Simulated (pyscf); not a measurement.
`[OH][PH2]` + `[SiH2]` [singlet] → `[SiH][O][PH2]` [singlet] + `[H][H]`, a four-centre exchange (singlet surface; H–O, H–Si broken, O–Si, H–H formed). PySCF, gas phase, ωB97X-D3(BJ)/def2-SVP geometries. Energies in kcal/mol from the separated reactants.

Small-basis levels: PySCF, no dispersion term, spherical d functions. AM1 to PM7: differences of heats of formation from MOPAC, which are fitted to 298 K values and so differ in kind from electronic energies by zero-point and thermal terms. GFN2-xTB: tblite. Cost: rough CPU time at the saddle relative to B3LYP/6-31G*, from one job on a shared machine.

```tsv
level	barrier	reaction energy	cost
HF/STO-3G	?	-26.1	0.05
B3LYP/STO-3G	-13.6	-45.1	0.6
B3LYP/6-311+G**	5.3	-26.6	2
PBE/def2-SVP	?	-29.1	2
GFN2-xTB	19.9	-25.6	–
AM1	23.7	-25.8	–
PM6	-28.4	-80.4	–
ωB97M-D3(BJ)/def2-TZVP	?	-29.6	–
```

**Question.** Fill in the missing entries.

**Answer.** 
- HF/STO-3G, barrier: 22.2
- PBE/def2-SVP, barrier: -8.4
- ωB97M-D3(BJ)/def2-TZVP, barrier: 1.4

Against the last row the barrier runs from -29.8 (PM6) to +22.3 kcal/mol (AM1). At B3LYP/STO-3G, PBE/def2-SVP, PM6 this geometry lies under one side, so the entry may be no barrier of that level: it is a single point on another level's saddle. ωB97M-D3(BJ)/def2-TZVP has limits of its own. On the reactant side the descent ends in an adduct with a O–Si contact, 19.9 kcal/mol under the separated species and 19.7 kcal/mol under the saddle at ωB97X-D3(BJ)/def2-TZVP. What is counted as formed (O–Si) is already present as a longer contact in the reactant adduct; forming that adduct is a step of its own. At the saddle there is also a short H–Si contact that neither side keeps. The same reactants have a lower exit, to HO–SiH₂–PH₂ (barrier -4.8 kcal/mol at ωB97M-D3(BJ)/def2-TZVP, against +1.4 kcal/mol here). :HSi–O–PH₂ [singlet] lies 16.3 kcal/mol over its isomer HO–SiH=PH (electronic energy, ωB97M-D3(BJ)/def2-TZVP). This is the saddle that the search found; another between the same sides may lie lower.
